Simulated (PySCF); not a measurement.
## How exact exchange moves a shielding

Molecule: 3-methyl-1,4-pentadiene, C$_{6}$H$_{10}$.

Bonds (- single, = double, # triple, : aromatic): C1=C2, C2-C3, C3-C4, C3-C5, C5=C6. C1 carries H7, H8; C2 carries H9; C3 carries H10; C4 carries H11, H12, H13; C5 carries H14; C6 carries H15, H16. H8, H15 are cis to C3; H7, H16 are trans to C3.

GIAO shieldings (ppm, equivalent atoms averaged) in PySCF 2.14.0 with density-fitted response routines on the PBE0-D3(BJ)/def2-SVP geometry, basis pcSseg-1, gas phase, non-relativistic:

```csv
functional,exact exchange (%),σ(C3)
BLYP,0,125.0
BP86,0,130.5
PBE,0,130.8
PBE0,25,138.5
mPW1PW91,25,137.9
BHandHLYP,50,140.2
HF,100,153.0
```

(1) Fit each shielding as a line in the percentage of exact exchange.

(2) What does the line predict for B3LYP (20 %), and what does the run give?

## Answers

(1) σ(C3) = 129.8 + 0.24 x (rms 2.4 ppm). The functionals also differ in their semilocal parts, which the line can't hold; Hartree–Fock has no correlation at all.

(2) σ(C3): 134.6 predicted, 131.8 computed ppm.

Run times: 8 timed runs behind this (inputs of 16 atoms) took 4.8 to 23 s of wall time each (median 17 s), on one thread (processor not recorded). For example: HF/pcSseg-1 NMR shielding, 4.8 s; PBE0/pcSseg-1 NMR shielding, 16 s; B3LYP/pcSseg-1 NMR shielding, 18 s; BLYP/pcSseg-1 NMR shielding, 23 s. Each time covers all that its run computed.
